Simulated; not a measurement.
The input, for the program:

```yaml
crystal:
  periodic: [false, false, false]
  atoms:
    - {symbol: B, position_ang: [0.000000, -0.531705, 1.776279]}
    - {symbol: Si, position_ang: [0.000000, 0.368430, 0.036582]}
    - {symbol: O, position_ang: [0.000000, -0.403858, -1.277481]}
    - {symbol: H, position_ang: [0.000000, 1.847527, 0.206498]}
basis:
  gaussian: {orbitals: cc-pVDZ}
total_charge: 1
magnetization: {spin_polarized: true, initial_magnetization: 1}
hamiltonian: {xc: {name: B3LYP}}
correlation: {method: bccd_t, electrons: valence, diis_vectors: 1}
scf: {lower_state_search: off}
output: {forces: true}
```

```sh
$ dft run in.yaml --threads 1 --pin off --events-out ev --progress --plain --max-ram 2393MiB
```

Output:

```
these checks for a lower state are left out or cut short: starts, cluster_reference, orbital_swaps, neighbouring_geometries, increment
487 factors; integrals over basis functions are off by at most 1.0e-3 eV
mean field evaluation 1: about -10580.4380 eV, gradient 7.2e1 eV
mean field evaluation 2: about -10580.5154 eV, gradient 7.2e1 eV
mean field evaluation 4: about -10597.0674 eV, gradient 2.3e1 eV
mean field evaluation 8: about -10603.5448 eV, gradient 9.6e-1 eV
mean field evaluation 16: about -10603.5796 eV, gradient 2.0e-2 eV
mean field evaluation 32: about -10603.5797 eV, gradient 3.1e-6 eV
mean field -10603.57969592 eV, -389.6743664607 hartree, gradient 3.1e-6 eV, S^2 0.758384; 0 other end points of the search recorded, 0 dependent functions left out
7 core orbitals not correlated: weight in the atoms' cores, before any rotation towards them, 1.000 or more for the frozen orbitals, at most 0.000 for the correlated occupied ones
reference -10573.05734820 eV, -388.5526908708 hartree; 7, 6 occupied and 37, 38 virtual orbitals, 487 factors
second order -9.87843580 eV of doubles, -0.60009350 eV of singles
cycle   1  -8.42667647 eV  change     2.0e0 eV  update   2.9e-1
cycle   2  -9.63704323 eV  change    -1.2e0 eV  update   2.9e-1
cycle   3  -9.86300664 eV  change   -2.3e-1 eV  update   4.5e-2
cycle   4  -9.84799965 eV  change    1.5e-2 eV  update   1.8e-2
...
cycle  84  -9.91515212 eV  change    7.4e-7 eV  update   9.7e-7
cycle  85  -9.91515277 eV  change   -6.5e-7 eV  update   8.9e-7
cycle  86  -9.91515200 eV  change    7.7e-7 eV  update   7.9e-7
cycle  87  -9.91515273 eV  change   -7.3e-7 eV  update   7.5e-7
cycle  88  -9.91515224 eV  change    4.9e-7 eV  update   6.6e-7
cycle  89  -9.91515268 eV  change   -4.4e-7 eV  update   6.0e-7
cycle  90  -9.91515205 eV  change    6.3e-7 eV  update   5.4e-7
cycle  91  -9.91515256 eV  change   -5.1e-7 eV  update   5.1e-7
cycle  92  -9.91515238 eV  change    1.8e-7 eV  update   4.5e-7
cycle  93  -9.91515265 eV  change   -2.7e-7 eV  update   4.1e-7
perturbative correction -0.53981700 eV, -0.0198379089 hartree
the calculation of the forces begins
Total energy: -10583.51231786 eV, -388.9369039189 hartree
Atom 0 at     0.000000    -0.531705     1.776279 Å, force    -0.000000    -1.604938     2.341228 eV/Å
Atom 1 at     0.000000     0.368430     0.036582 Å, force    -0.000000     3.457623    -0.971381 eV/Å
Atom 2 at     0.000000    -0.403858    -1.277481 Å, force     0.000000    -1.798483    -1.641461 eV/Å
Atom 3 at     0.000000     1.847527     0.206498 Å, force    -0.000000    -0.054202     0.271614 eV/Å
Dipole moment:     0.000000     0.144461     1.384693 e Å
Checks for a lower state left out: starts, cluster_reference, orbital_swaps, neighbouring_geometries, increment
```

Forces (eV/Å):
```
B    0.000 -1.605  2.341
Si   0.000  3.458 -0.971
O    0.000 -1.798 -1.641
H    0.000 -0.054  0.272
```

Ran on 1 thread of Arm Neoverse V1, shared host: 19 s wall, 0.24 GiB peak host memory.
